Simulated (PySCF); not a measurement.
From KT3/pcSseg-2 to B97-2/pcSseg-2: the mean 13C shielding of 7 molecules

All runs: PySCF with density fitting, gas phase, non-relativistic, closed shells, each molecule at its own PBE0-D3(BJ)/def2-TZVP geometry. Shieldings use GIAOs. KT3: no exact exchange; B97-2: 21 % exact exchange.

Mean 13C shielding (ppm):

| molecule | KT3/pcSseg-2 | B97-2/pcSseg-2 |
| --- | --- | --- |
| C=C(F)Cl | 59.5 | 54.1 |
| F/C=C\Cl | 54.0 | 49.2 |
| C#P | 29.7 | 19.6 |
| Cc1ccoc1 | 78.9 | 74.6 |
| Cc1ccco1 | 79.4 | 75.0 |
| F/C=C/Cl | 49.9 | 44.6 |
| FC(F)=CCl | 61.2 | ? |

Q: Predict the missing value of `FC(F)=CCl` from the other molecules.

A: The functional change moves the other 6 molecules by -5.7 ppm on average (standard deviation 2.2), which puts `FC(F)=CCl` at 61.2 − 5.7 = 55.5 ppm. A straight line through the pairs, y = 1.099x − 11.49, gives 55.7 ppm. The run gave 57.3 ppm: the mean change misses by 1.8, the line by 1.6 ppm.

Q: Which of the two rules would one have trusted beforehand?

A: Leaving out each listed molecule in turn and predicting it from the rest, the mean change misses by 1.75 ppm on average and the line by 1.66; so neither has a clear lead.

Q: Is the change the same for all, and does it alter the order of the molecules?

A: Among the 6 molecules with both values given it runs from -10.1 ppm for `C#P` to -4.3 ppm for `Cc1ccoc1`; `FC(F)=CCl` moves by -3.9 ppm, outside this range. The change is of one sign for all of them. No pair among the 6 changes order.

Neither level serves as a reference here, and other classes of molecule may behave otherwise.

Wall time of the runs with 3 to 12 atoms in the input: B97-2/pcSseg-2 NMR shielding (7 runs), 1.4 to 32 s each; KT3/pcSseg-2 NMR shielding (7 runs), 2 to 52 s each. They ran on one thread of various AMD EPYC, Arm Neoverse and Intel Xeon processors. This isn't a like-for-like benchmark. The hosts were shared with other jobs.
